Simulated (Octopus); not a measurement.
# C2H3F (SMILES C=CF): a chain of runs, part 4 of 4

Octopus 16.4.

### Step 5. Energy and forces at PZ81 LDA (scalar, in the pseudopotentials, sg15 potentials, box margin 4.5 angstrom, extra states 0, grid spacing 0.15 angstrom, mix field default) (run 14)

Contents of geometry.xyz:

```xyz
6

C     -0.543200     0.087083    -0.435083
C      0.483000    -0.005617     0.384317
F      0.959200    -1.181717     0.803217
H     -1.050900    -0.792617    -0.808883
H     -0.887200     1.064783    -0.741983
H      1.039100     0.828083     0.798417
```

On the command line:

```bash
$ OMP_NUM_THREADS=1 octopus > gs.log
```

The program printed:

```text
Version                : 16.4
************************** Calculation Mode **************************
Input: [CalculationMode = gs]
Input: [SpinComponents = unpolarized]
******************************* Space ********************************
Octopus will run in 3 dimension(s).
Octopus will treat the system as periodic in 0 dimension(s).
Input: [AllElectronType = no]
Input: [PseudopotentialSet = sg15]
Reading Coordinates from geometry.xyz
****************************** Species *******************************
  Species 'C'
    type             : pseudopotential
    file format      : UPF2
    valence charge   : 4.0
    atomic number    :   6
    form on file     : kleinman-bylander
    lmax             : 1
    llocal           : -1
    projectors per l : 2
    total projectors : 4
    application form : kleinman-bylander
    orbitals         :  0
    bound orbitals   :  0
  Species 'F'
    type             : pseudopotential
    file format      : UPF2
    valence charge   : 7.0
    atomic number    :   9
    form on file     : kleinman-bylander
    lmax             : 1
    llocal           : -1
    projectors per l : 2
    total projectors : 4
    application form : kleinman-bylander
    orbitals         :  0
    bound orbitals   :  0
  Species 'H'
    type             : pseudopotential
    file format      : UPF2
    valence charge   : 1.0
    atomic number    :   1
    form on file     : kleinman-bylander
    lmax             : 0
    llocal           : -1
    projectors per l : 2
    total projectors : 2
    application form : kleinman-bylander
    orbitals         :  0
    bound orbitals   :  0
***************************** Symmetries *****************************
Symmetry elements :
Symmetry group    : C1
Input: [CurvMethod = curv_affine]
Input: [DerivativesStencil = stencil_star]
Input: [SmearingFunction = semiconducting]
Input: [SymmetrizeDensity = no]
******************************* States *******************************
Total electronic charge  =       18.000
Number of states         =        9
States block-size        =        4
************************** Parallelization ***************************
Info: Octopus will run in *serial*
******************************** Grid ********************************
Simulation Box:
  Type = minimum
  Radius  [A] =   4.500
Main mesh:
  Spacing [A] = ( 0.150, 0.150, 0.150)    volume/point [A^3] =      0.00337
  # inner mesh =     208698
  # total mesh =     274186
  Grid Cutoff [eV] =  1671.245006    Grid Cutoff [Ry] =   122.834253
Input: [StatesPack = yes]
** Warning:
**   The XCFunctional that you selected does not match the one used
**   to generate the pseudopotentials.
Input: [StatesOrthogonalization = cholesky_serial]
**************************** Theory Level ****************************
Input: [TheoryLevel = kohn_sham]
Exchange-correlation:
  Exchange
    Slater exchange (LDA)
  Correlation
    Perdew & Zunger (Modified) (LDA)
****************************** Hartree *******************************
Input: [DressedOrbitals = no]
The chosen Poisson solver is 'interpolating scaling functions'
Input: [FilterPotentials = filter_TS]
Info: Pseudopotential for C
  Radii for localized parts:
    local part     =  1.2 A
    non-local part =  1.1 A
    orbitals       =  0.0 A
Info: Pseudopotential for F
  Radii for localized parts:
    local part     =  1.2 A
    non-local part =  1.1 A
    orbitals       =  0.0 A
Info: Pseudopotential for H
  Radii for localized parts:
    local part     =  1.0 A
    non-local part =  0.9 A
    orbitals       =  0.0 A
Input: [RelativisticCorrection = non_relativistic]
Input: [DFTULevel = dft_u_none]
Input: [MagneticConstrain = 0]
****************** Approximate memory requirements *******************
Mesh
  global  :       2.1 MiB
  local   :       8.4 MiB
  total   :      10.5 MiB
States
  real    :      18.8 MiB (par_kpoints + par_states + par_domains)
  complex :      37.7 MiB (par_kpoints + par_states + par_domains)
Info: Generating external potential
      done.
Input: [InteractionTiming = timing_exact]
Info: Octopus initialization completed.
Info: Starting calculation mode.
Info: Allocating ground state wave-functions
      Block       1 contains       4 states:       1 -       4
      Block       2 contains       4 states:       5 -       8
      Block       3 contains       1 states:       9 -       9
Info: Ground-state allocation done.
**************************** Eigensolver *****************************
Input: [Eigensolver = cg]
Input: [Preconditioner = pre_filter]
Input: [PreconditionerFilterFactor = 0.5000]
Input: [SubspaceDiagonalization = standard]
Input: [MixField = potential] (what to mix during SCF cycles)
Input: [MixingScheme = broyden]
Info: Mixing uses    4 steps and restarts after   20 steps.
Input: [LCAOStart = lcao_states]
Input: [LCAOScaleFactor = 1.000]
Input: [LCAOMaximumOrbitalRadius = 10.58 A]
** Warning:
**   The are no atomic orbitals available, cannot do LCAO.
Info: Unnormalized total charge =     17.999602
Info: Renormalized total charge =     18.000000
Info: Setting up Hamiltonian.
Orthogonalizing wavefunctions.
Info: Ground-state restart information will be written to 'restart/gs'.
Info: SCF using real wavefunctions.
Info: Starting SCF iteration.
*********************** SCF CYCLE ITER #    1 ************************
 etot  =  2.17531072E+03 abs_ev   =  2.16E+04 rel_ev   =  1.31E+01
 ediff =        7.99E+01 abs_dens =  3.16E+01 rel_dens =  1.75E+00
Converged eigenvectors: 0
#  State  Eigenvalue [eV]  Occupation    Error
      1        7.316575    2.000000   ( 2.7E+00)
      2       94.309338    2.000000   ( 4.8E+00)
      3       98.318033    2.000000   ( 5.2E+00)
      4      100.299143    2.000000   ( 5.3E+00)
      5      102.612138    2.000000   ( 5.3E+00)
      6      103.423256    2.000000   ( 5.2E+00)
      7      104.429894    2.000000   ( 5.3E+00)
      8      106.493726    2.000000   ( 5.2E+00)
      9      106.988096    2.000000   ( 5.2E+00)
                                                                     ^
*********************** SCF CYCLE ITER #    2 ************************
 etot  = -1.90736679E+03 abs_ev   =  2.59E+03 rel_ev   =  2.76E+00
 ediff =        1.50E+02 abs_dens =  3.27E+01 rel_dens =  1.82E+00
Converged eigenvectors: 0
#  State  Eigenvalue [eV]  Occupation    Error
      1      -83.605072    2.000000   ( 3.7E-01)
      2      -61.540226    2.000000   ( 8.7E-01)
      3      -59.701132    2.000000   ( 8.8E-01)
      4      -57.933728    2.000000   ( 9.7E-01)
      5      -55.268944    2.000000   ( 9.3E-01)
      6      -41.039716    2.000000   ( 9.5E-01)
      7      -40.230107    2.000000   ( 1.0E+00)
      8      -37.091635    2.000000   ( 1.0E+00)
      9      -32.212451    2.000000   ( 9.5E-01)
                                                                     ^
[eigenvalue tables of the cycles between left out]
*********************** SCF CYCLE ITER #    3 ************************
 etot  = -1.80918106E+03 abs_ev   =  1.59E+02 rel_ev   =  2.04E-01
 ediff =        3.61E+00 abs_dens =  3.55E+00 rel_dens =  1.97E-01
*********************** SCF CYCLE ITER #    4 ************************
 etot  = -1.62812468E+03 abs_ev   =  1.02E+02 rel_ev   =  1.50E-01
 ediff =        6.65E+00 abs_dens =  1.94E+00 rel_dens =  1.08E-01
*********************** SCF CYCLE ITER #    5 ************************
 etot  = -1.46996860E+03 abs_ev   =  1.05E+02 rel_ev   =  1.84E-01
 ediff =        5.81E+00 abs_dens =  1.10E+00 rel_dens =  6.12E-02
*********************** SCF CYCLE ITER #    6 ************************
 etot  = -1.28253904E+03 abs_ev   =  1.27E+02 rel_ev   =  2.86E-01
 ediff =        6.89E+00 abs_dens =  1.24E+00 rel_dens =  6.91E-02
*********************** SCF CYCLE ITER #    7 ************************
 etot  = -1.01163639E+03 abs_ev   =  1.83E+02 rel_ev   =  6.98E-01
 ediff =        9.96E+00 abs_dens =  1.83E+00 rel_dens =  1.02E-01
*********************** SCF CYCLE ITER #    8 ************************
 etot  = -1.00258499E+03 abs_ev   =  4.90E+00 rel_ev   =  1.91E-02
 ediff =        3.33E-01 abs_dens =  2.43E-01 rel_dens =  1.35E-02
*********************** SCF CYCLE ITER #    9 ************************
 etot  = -9.99796570E+02 abs_ev   =  5.78E-01 rel_ev   =  2.26E-03
 ediff =        1.02E-01 abs_dens =  5.01E-02 rel_dens =  2.78E-03
*********************** SCF CYCLE ITER #   10 ************************
 etot  = -1.00856107E+03 abs_ev   =  3.81E+00 rel_ev   =  1.46E-02
 ediff =        3.22E-01 abs_dens =  1.07E-01 rel_dens =  5.95E-03
*********************** SCF CYCLE ITER #   11 ************************
 etot  = -1.00569811E+03 abs_ev   =  3.26E+00 rel_ev   =  1.27E-02
 ediff =        1.05E-01 abs_dens =  8.09E-02 rel_dens =  4.50E-03
*********************** SCF CYCLE ITER #   12 ************************
 etot  = -1.00526978E+03 abs_ev   =  1.55E-01 rel_ev   =  6.06E-04
 ediff =        1.57E-02 abs_dens =  1.73E-02 rel_dens =  9.62E-04
*********************** SCF CYCLE ITER #   13 ************************
 etot  = -1.00170361E+03 abs_ev   =  1.48E+00 rel_ev   =  5.79E-03
 ediff =        1.31E-01 abs_dens =  6.51E-02 rel_dens =  3.62E-03
*********************** SCF CYCLE ITER #   14 ************************
 etot  = -1.00229184E+03 abs_ev   =  2.63E-01 rel_ev   =  1.03E-03
 ediff =        2.16E-02 abs_dens =  1.39E-02 rel_dens =  7.70E-04
*********************** SCF CYCLE ITER #   15 ************************
 etot  = -1.00252270E+03 abs_ev   =  7.69E-02 rel_ev   =  3.01E-04
 ediff =        8.48E-03 abs_dens =  8.28E-03 rel_dens =  4.60E-04
*********************** SCF CYCLE ITER #   16 ************************
 etot  = -1.00252257E+03 abs_ev   =  1.41E-02 rel_ev   =  5.52E-05
 ediff =        4.94E-06 abs_dens =  1.12E-03 rel_dens =  6.22E-05
*********************** SCF CYCLE ITER #   17 ************************
 etot  = -1.00248666E+03 abs_ev   =  1.49E-02 rel_ev   =  5.83E-05
 ediff =        1.32E-03 abs_dens =  6.53E-04 rel_dens =  3.63E-05
*********************** SCF CYCLE ITER #   18 ************************
 etot  = -1.00249931E+03 abs_ev   =  6.22E-03 rel_ev   =  2.43E-05
 ediff =        4.65E-04 abs_dens =  5.75E-04 rel_dens =  3.20E-05
*********************** SCF CYCLE ITER #   19 ************************
 etot  = -1.00249656E+03 abs_ev   =  1.96E-03 rel_ev   =  7.65E-06
 ediff =        1.01E-04 abs_dens =  2.31E-04 rel_dens =  1.28E-05
*********************** SCF CYCLE ITER #   20 ************************
 etot  = -1.00249883E+03 abs_ev   =  3.20E-03 rel_ev   =  1.25E-05
 ediff =        8.35E-05 abs_dens =  1.20E-04 rel_dens =  6.69E-06
*********************** SCF CYCLE ITER #   21 ************************
 etot  = -1.00250187E+03 abs_ev   =  1.56E-03 rel_ev   =  6.10E-06
 ediff =        1.12E-04 abs_dens =  7.56E-05 rel_dens =  4.20E-06
*********************** SCF CYCLE ITER #   22 ************************
 etot  = -1.00250174E+03 abs_ev   =  4.01E-05 rel_ev   =  1.57E-07
 ediff =        4.76E-06 abs_dens =  7.28E-06 rel_dens =  4.04E-07
*********************** SCF CYCLE ITER #   23 ************************
 etot  = -1.00250145E+03 abs_ev   =  3.10E-06 rel_ev   =  1.22E-08
 ediff =        1.07E-05 abs_dens =  1.30E-05 rel_dens =  7.24E-07
*********************** SCF CYCLE ITER #   24 ************************
 etot  = -1.00250157E+03 abs_ev   =  5.91E-05 rel_ev   =  2.31E-07
 ediff =        4.45E-06 abs_dens =  2.86E-06 rel_dens =  1.59E-07
*********************** SCF CYCLE ITER #   25 ************************
 etot  = -1.00250196E+03 abs_ev   =  1.55E-04 rel_ev   =  6.05E-07
 ediff =        1.41E-05 abs_dens =  9.87E-06 rel_dens =  5.48E-07
*********************** SCF CYCLE ITER #   26 ************************
 etot  = -1.00250180E+03 abs_ev   =  6.43E-05 rel_ev   =  2.52E-07
 ediff =        5.79E-06 abs_dens =  5.25E-06 rel_dens =  2.92E-07
*********************** SCF CYCLE ITER #   27 ************************
 etot  = -1.00250169E+03 abs_ev   =  3.15E-05 rel_ev   =  1.23E-07
 ediff =        3.87E-06 abs_dens =  3.50E-06 rel_dens =  1.94E-07
*********************** SCF CYCLE ITER #   28 ************************
 etot  = -1.00250175E+03 abs_ev   =  1.69E-05 rel_ev   =  6.60E-08
 ediff =        1.93E-06 abs_dens =  1.88E-06 rel_dens =  1.05E-07
*********************** SCF CYCLE ITER #   29 ************************
 etot  = -1.00250176E+03 abs_ev   =  1.48E-06 rel_ev   =  5.79E-09
 ediff =        4.02E-07 abs_dens =  7.32E-07 rel_dens =  4.07E-08
*********************** SCF CYCLE ITER #   30 ************************
 etot  = -1.00250174E+03 abs_ev   =  5.54E-06 rel_ev   =  2.17E-08
 ediff =        4.97E-07 abs_dens =  4.29E-07 rel_dens =  2.39E-08
*********************** SCF CYCLE ITER #   31 ************************
 etot  = -1.00250174E+03 abs_ev   =  2.36E-06 rel_ev   =  9.26E-09
 ediff =        2.51E-07 abs_dens =  2.06E-07 rel_dens =  1.15E-08
*********************** SCF CYCLE ITER #   32 ************************
 etot  = -1.00250174E+03 abs_ev   =  1.72E-06 rel_ev   =  6.74E-09
 ediff =        1.70E-07 abs_dens =  1.44E-07 rel_dens =  8.02E-09
Converged eigenvectors: 0
#  State  Eigenvalue [eV]  Occupation    Error
      1      -31.092305    2.000000   ( 3.5E-09)
      2      -19.227129    2.000000   ( 5.1E-09)
      3      -15.199116    2.000000   ( 4.8E-09)
      4      -13.256189    2.000000   ( 4.0E-09)
      5      -11.966828    2.000000   ( 4.2E-09)
      6      -11.382577    2.000000   ( 2.8E-09)
      7      -10.020441    2.000000   ( 3.6E-09)
      8       -8.937511    2.000000   ( 7.7E-09)
      9       -6.669375    2.000000   ( 5.5E-09)
                                                                     ^
*********************** SCF CYCLE ITER #   33 ************************
 etot  = -1.00250174E+03 abs_ev   =  4.93E-07 rel_ev   =  1.93E-09
 ediff =        1.36E-08 abs_dens =  1.23E-08 rel_dens =  6.81E-10
Converged eigenvectors: 0
#  State  Eigenvalue [eV]  Occupation    Error
      1      -31.092305    2.000000   ( 1.6E-09)
      2      -19.227129    2.000000   ( 8.5E-10)
      3      -15.199116    2.000000   ( 8.3E-10)
      4      -13.256189    2.000000   ( 7.9E-10)
      5      -11.966828    2.000000   ( 8.8E-10)
      6      -11.382577    2.000000   ( 8.6E-10)
      7      -10.020441    2.000000   ( 5.8E-10)
      8       -8.937511    2.000000   ( 5.6E-09)
      9       -6.669375    2.000000   ( 2.0E-09)
                                                                     ^
Info: SCF converged in   33 iterations
** Warning:
**   Some of the states are not fully converged!
Info: Number of matrix-vector products:       5009
Octopus emitted 3 warnings.
```

Wall time 1.8 min (1 thread of Intel Xeon Platinum 8375C at 2.90GHz (Ice Lake), shared host); peak memory 0.17 GiB.

### Step 6. The series

```csv
run,level,grid spacing,box margin,density conv,energy (Eh),dipole moment (D),HOMO energy (eV),wall time
1,"PBE (scalar, in the pseudopotentials, hscv_pbe potentials, box margin 4 angstrom, extra states 0, grid spacing 0.181984 angstrom, mix field default)",0.181984,4,1e-06,-37.460209,1.14,-6.55,23 s
2,"PBE (scalar, in the pseudopotentials, hscv_pbe potentials, box margin 4 angstrom, extra states 0, grid spacing 0.161 angstrom, mix field default)",0.161,4,1e-06,-37.711947,1.25,-6.68,38 s
3,"PBE (scalar, in the pseudopotentials, hscv_pbe potentials, box margin 4 angstrom, extra states 0, grid spacing 0.14 angstrom, mix field default)",0.14,4,1e-06,-37.517012,1.28,-6.62,56 s
4,"PBE (scalar, in the pseudopotentials, hscv_pbe potentials, box margin 4 angstrom, extra states 0, grid spacing 0.123 angstrom, mix field default)",0.123,4,1e-06,-37.430982,1.29,-6.57,2 min
5,"PBE (scalar, in the pseudopotentials, hscv_pbe potentials, box margin 4 angstrom, extra states 0, grid spacing 0.109011 angstrom, mix field default)",0.109011,4,1e-06,-37.402537,1.28,-6.55,2.9 min
6,"PBE (scalar, in the pseudopotentials, sg15 potentials, box margin 3.5 angstrom, extra states 0, grid spacing 0.17 angstrom, mix field default)",0.17,3.5,1e-06,-37.041722,1.25,-6.52,34 s
7,"PBE (scalar, in the pseudopotentials, sg15 potentials, box margin 4 angstrom, extra states 0, grid spacing 0.17 angstrom, mix field default)",0.17,4,1e-06,-37.042246,1.25,-6.54,41 s
8,"PBE (scalar, in the pseudopotentials, sg15 potentials, box margin 5 angstrom, extra states 0, grid spacing 0.17 angstrom, mix field default)",0.17,5,1e-06,-37.042389,1.24,-6.55,81 s
9,"PBE (scalar, in the pseudopotentials, sg15 potentials, box margin 6 angstrom, extra states 0, grid spacing 0.17 angstrom, mix field default)",0.17,6,1e-06,-37.042396,1.24,-6.55,2.3 min
10,"PBE (scalar, in the pseudopotentials, sg15 potentials, box margin 7 angstrom, extra states 0, grid spacing 0.17 angstrom, mix field default)",0.17,7,1e-06,-37.042397,1.24,-6.55,3.7 min
11,"PZ81 LDA (scalar, in the pseudopotentials, sg15 potentials, box margin 4.50002 angstrom, extra states 0, grid spacing 0.150022 angstrom, mix field default)",0.150022,4.50002,0.0001,-36.841270,1.24,-6.67,59 s
12,"PZ81 LDA (scalar, in the pseudopotentials, sg15 potentials, box margin 4.5 angstrom, extra states 0, grid spacing 0.15 angstrom, mix field default)",0.15,4.5,1e-05,-36.841259,1.24,-6.67,84 s
13,"PZ81 LDA (scalar, in the pseudopotentials, sg15 potentials, box margin 4.5 angstrom, extra states 0, grid spacing 0.15 angstrom, mix field default)",0.15,4.5,1e-06,-36.841259,1.24,-6.67,1.8 min
14,"PZ81 LDA (scalar, in the pseudopotentials, sg15 potentials, box margin 4.5 angstrom, extra states 0, grid spacing 0.15 angstrom, mix field default)",0.15,4.5,1e-08,-36.841259,1.24,-6.67,1.8 min
```

Convergence of the dipole moment of singlet C2H3F with the grid spacing, against the last point:

| grid spacing | from the last (D) | wall time |
| --- | --- | --- |
| 0.181984 Å | -0.1403 | 23 s |
| 0.161 Å | -0.0286 | 38 s |
| 0.14 Å | +0.0003 | 56 s |
| 0.123 Å | +0.0088 | 2 min |
| 0.109011 Å | +0.0000 | 2.9 min |

Convergence of the HOMO energy of singlet C2H3F with the grid spacing, against the last point:

```
grid spacing  from the last (eV)  wall time
  0.181984 Å             -0.0046       23 s
     0.161 Å             -0.1373       38 s
      0.14 Å             -0.0726       56 s
     0.123 Å             -0.0187      2 min
  0.109011 Å             +0.0000    2.9 min
```

### Step 7. Summary of results

What follows sums up all 4 parts.

```
                       quantity         value
 run 14, PZ81 LDA: total energy  -36.84126 Eh
run 14, PZ81 LDA: dipole moment        1.24 D
  run 14, PZ81 LDA: HOMO energy      -6.67 eV
```

What this shows: For the dipole moment of singlet C2H3F to stay within 0.05 D of the last point, 0.161 Å is the first point of the series from which all later ones do (38 s against 2.9 min). For the dipole moment of singlet C2H3F to stay within 0.01 D of the last point, 0.14 Å is the first point of the series from which all later ones do (56 s against 2.9 min). For the HOMO energy of singlet C2H3F to stay within 0.1 eV of the last point, 0.14 Å is the first point of the series from which all later ones do (56 s against 2.9 min). For the HOMO energy of singlet C2H3F to stay within 0.02 eV of the last point, 0.123 Å is the first point of the series from which all later ones do (2 min against 2.9 min). Totals of different functionals can't be ranked against each other. All runs together took 21 min, the longest 3.7 min.
